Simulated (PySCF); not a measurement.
Species: C5H11N.
Cartesian coordinates in Å at the GFN2-xTB level; atoms count from 1:
```
atom  x, y, z in Å
C1     2.7934    0.0079    0.6385
C2     1.5802   -0.5718   -0.0092
C3     0.4872    0.1067   -0.3157
C4    -0.7375   -0.5020   -0.9398
N5    -1.9089   -0.5392   -0.0737
C6    -2.4721    0.7571    0.2444
H7     3.6557   -0.0915   -0.0207
H8     3.0212   -0.5274    1.5602
H9     2.6495    1.0605    0.8696
H10    1.6397   -1.6281   -0.2428
H11    0.4261    1.1631   -0.0870
H12   -0.5248   -1.5335   -1.2356
H13   -1.0180    0.0628   -1.8353
H14   -1.6764   -1.0329    0.7835
H15   -2.7130    1.2688   -0.6878
H16   -3.3950    0.6036    0.8029
H17   -1.8143    1.4079    0.8376
```

The closed-shell SCF was solved with PySCF and density fitting under several settings on one GFN2-xTB geometry (grid level 2 and gas phase unless stated).

```
                                                                               settings  basis functions  SCF cycles     E (Eh)  HOMO (eV)  LUMO (eV)  dipole (D)
                                                                          PBE0/pcSseg-1              157          13  -251.5310      -6.13       0.54        1.24
                                                                         PBE0/def2-SVPD              208          13  -251.3982      -6.23       0.41        1.20
                                                 BHandHLYP/pcSseg-1, level shift 0.1 Eh              157          10  -251.6755      -7.46       1.68        1.28
B97-2/def2-SVP, start guess atom, damping 0.2 at the start, DIIS from the seventh cycle              139          14  -251.6027      -5.76       0.63        1.14
                                                                         BP86/6-31++G**              174          15  -251.8784      -4.88      -0.65        1.26
                                                                BHandHLYP/6-311+G(2d,p)              228          12  -251.7840      -7.52       0.76        1.28
```

Q: Estimate the rows for these settings: (1) X3LYP/pcSseg-1, IEF-PCM water; (2) LDA/6-311G**; (3) PBE0/aug-pcSseg-1, energy threshold 1e-11 Eh.

A: 
| settings | basis functions | SCF cycles | E (Eh) | HOMO (eV) | LUMO (eV) | dipole (D) |
| --- | --- | --- | --- | --- | --- | --- |
| X3LYP/pcSseg-1, IEF-PCM water | 157 | 12 | -251.7236 | -6.03 | 0.51 | 1.56 |
| LDA/6-311G** | 174 | 15 | -249.6244 | -4.75 | -0.64 | 1.16 |
| PBE0/aug-pcSseg-1, energy threshold 1e-11 Eh | 255 | 12 | -251.5430 | -6.23 | -0.06 | 1.20 |

Q: Over all rows, what range does the HOMO–LUMO gap span?

A: From 4.11 eV (LDA/6-311G**) to 9.14 eV (BHandHLYP/pcSseg-1, level shift 0.1 Eh). The functional of the narrowest has no exact exchange, that of the widest 50 % exact exchange.

Q: And the dipole moment?

A: From 1.14 D (B97-2/def2-SVP, start guess atom, damping 0.2 at the start, DIIS from the seventh cycle) to 1.56 D (X3LYP/pcSseg-1, IEF-PCM water); the largest is 1.37 times the smallest, and the median is 1.24 D.

Q: Compare two rows with the functional PBE0: PBE0/aug-pcSseg-1, energy threshold 1e-11 Eh and PBE0/def2-SVPD. Which energy is lower, and by how much?

A: PBE0/aug-pcSseg-1, energy threshold 1e-11 Eh (255 functions) lies 0.1448 Eh or 91 kcal/mol below PBE0/def2-SVPD (208 functions).

Cycle counts include a coarse-grid stage where the run had one. All basis functions are spherical, in the Pople sets too. One conformer (not necessarily the lowest) at the GFN2-xTB geometry, without vibrations or thermal averaging.

Run times: 9 timed runs behind this (inputs of 17 atoms) took 15 to 66 s of wall time each (median 32 s), on one thread of Arm Neoverse V1 (where recorded). Among them: PBE0/pcSseg-1 NMR shielding, 15 s; X3LYP/pcSseg-1 NMR shielding, 22 s; LDA/6-311G** indirect spin-spin coupling, 24 s; BP86/6-31++G** NMR shielding, 35 s; BHandHLYP/6-311+G(2d,p) NMR shielding, 42 s; PBE0/aug-pcSseg-1 NMR shielding, 66 s. The times give a sense of scale, and aren't a controlled comparison. Some hosts were shared with other jobs, which can slow a run.
